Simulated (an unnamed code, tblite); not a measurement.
Cost and result up the ladder for C₅H₅⁻ (10 atoms). The state is a singlet with charge -1. Geometry: PBE-D4/def2-SVPD.

```csv
atom,x (Å),y (Å),z (Å)
C1,-0.077,-0.258,-1.181
C2,-0.637,0.344,0.971
C3,1.107,-0.298,-0.391
C4,0.761,0.074,0.939
C5,-1.154,0.138,-0.339
H6,-0.147,-0.493,-2.255
H7,1.453,0.142,1.794
H8,-2.205,0.264,-0.647
H9,-1.216,0.656,1.855
H10,2.114,-0.569,-0.746
```

The unnamed code on 4 threads of Intel Xeon on a shared host; xTB runs through tblite. Times are rough, summed over both states, and most runs start from the orbitals of an earlier one. PBE0-D4/def2-TZVPD serves as the yardstick here, not as an exact answer. The other state is a doublet.

The xTB rows come from tblite. The structure comes from a short search, and lower isomers may exist.

Raw xTB energies of ions are shifted by several eV.

```json
{"level": "GFN1-xTB", "functions": "30", "wall time": "–", "vertical IE (eV)": "7.44", "difference from PBE0-D4/def2-TZVPD (eV)": "5.52", "remarks": "–"}
{"level": "GFN2-xTB", "functions": "25", "wall time": "–", "vertical IE (eV)": "6.45", "difference from PBE0-D4/def2-TZVPD (eV)": "4.52", "remarks": "–"}
{"level": "PBE0-D4/def2-TZVPD", "functions": "230", "wall time": "24 s", "vertical IE (eV)": "1.92", "difference from PBE0-D4/def2-TZVPD (eV)": "0.00", "remarks": "–"}
{"level": "r2SCAN-D4/def2-TZVPD (with forces)", "functions": "230", "wall time": "37 s", "vertical IE (eV)": "1.84", "difference from PBE0-D4/def2-TZVPD (eV)": "-0.08", "remarks": "HOMO above zero (-1 singlet)"}
```
